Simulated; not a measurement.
Input file:

```yaml
crystal:
  periodic: [false, false, false]
  atoms:
    - {symbol: B, position_ang: [0.002337, -0.001845, 0.784741]}
    - {symbol: B, position_ang: [0.001504, -0.017987, -0.751452]}
    - {symbol: H, position_ang: [0.049468, 0.041323, 1.906709]}
    - {symbol: H, position_ang: [-0.053309, -0.021491, -1.939997]}
basis:
  gaussian: {orbitals: "6-31G*", fitting: {mean_field: def2-universal-jkfit}}
magnetization: {spin_polarized: true, initial_magnetization: 0}
correlation: {method: ccsd, electrons: valence, diis_vectors: 1}
```

```sh
$ dft run in.yaml --threads 1 --pin off --events-out ev --progress --plain --max-ram 2393MiB
```

Q: Roughly how long does this take on 1 thread of Arm Neoverse V2, shared host, and how much host memory?

A: 2.1 s wall and 0.19 GiB.

```
186 factors; integrals over basis functions are off by at most 7.4e-2 eV
mean field evaluation 1: about -1369.7823 eV, gradient 8.6e0 eV
mean field evaluation 2: about -1370.4701 eV, gradient 2.4e0 eV
mean field evaluation 4: about -1370.5292 eV, gradient 1.9e-1 eV
mean field evaluation 8: about -1370.5296 eV, gradient 4.3e-5 eV
mean field evaluation 16: about -1371.3153 eV, gradient 1.3e0 eV
mean field evaluation 32: about -1370.5894 eV, gradient 7.7e-1 eV
mean field evaluation 64: about -1371.4935 eV, gradient 1.9e-3 eV
mean field evaluation 96: about -1370.0655 eV, gradient 5.6e0 eV
mean field evaluation 128: about -1371.4935 eV, gradient 1.3e-10 eV
mean field evaluation 160: about -1371.4935 eV, gradient 6.7e-6 eV
mean field evaluation 192: about -1371.4934 eV, gradient 9.7e-2 eV
mean field evaluation 224: about -1370.5296 eV, gradient 1.6e-4 eV
mean field evaluation 256: about -1370.5280 eV, gradient 2.5e-2 eV
mean field evaluation 288: about -1370.5277 eV, gradient 3.5e-3 eV
mean field evaluation 320: about -1370.5260 eV, gradient 3.6e-3 eV
mean field -1371.49354651 eV, -50.4014582025 hartree, gradient 2.6e-10 eV, S^2 1.004131; 16 other end points of the search recorded, 0 dependent functions left out
determinant -1371.49354651 eV, -50.4014582025 hartree, with singles and doubles -1375.52296269 eV, -50.5495365160 hartree
determinant -1370.52964027 eV, -50.3660353015 hartree, with singles and doubles -1374.92716245 eV, -50.5276412609 hartree
determinant -1370.52604296 eV, -50.3659031030 hartree, with singles and doubles -1374.92294898 eV, -50.5274864188 hartree
determinant -1370.52600137 eV, -50.3659015746 hartree, with singles and doubles -1374.92289416 eV, -50.5274844042 hartree
2 core orbitals not correlated: weight in the atoms' cores, before any rotation towards them, 1.000 or more for the frozen orbitals, at most 0.000 for the correlated occupied ones
reference -1371.49354651 eV, -50.4014582025 hartree; 4, 4 occupied and 28, 28 virtual orbitals, 186 factors
second order -3.23610103 eV of doubles, -0.00000000 eV of singles
cycle   1  -4.03036768 eV  change   -9.5e-4 eV  update   3.2e-3
cycle   2  -4.03174992 eV  change   -1.4e-3 eV  update   2.6e-3
cycle   3  -4.03304071 eV  change   -1.3e-3 eV  update   2.1e-3
cycle   4  -4.03469625 eV  change   -1.7e-3 eV  update   1.6e-3
cycle   5  -4.03691831 eV  change   -2.2e-3 eV  update   9.8e-4
cycle   6  -4.03802996 eV  change   -1.1e-3 eV  update   4.2e-4
cycle   7  -4.03843687 eV  change   -4.1e-4 eV  update   1.8e-4
cycle   8  -4.03857059 eV  change   -1.3e-4 eV  update   8.2e-5
cycle   9  -4.03862921 eV  change   -5.9e-5 eV  update   4.1e-5
cycle  10  -4.03865183 eV  change   -2.3e-5 eV  update   2.0e-5
cycle  11  -4.03866259 eV  change   -1.1e-5 eV  update   1.1e-5
cycle  12  -4.03866687 eV  change   -4.3e-6 eV  update   6.0e-6
cycle  13  -4.03866948 eV  change   -2.6e-6 eV  update   4.0e-6
cycle  14  -4.03867089 eV  change   -1.4e-6 eV  update   3.0e-6
WARN: the results are in doubt because among natural orbitals full CI differs from the method by +0.569 eV
Total energy: -1375.53221740 eV, -50.5498766203 hartree
In doubt: among natural orbitals full CI differs from the method by +0.569 eV
```
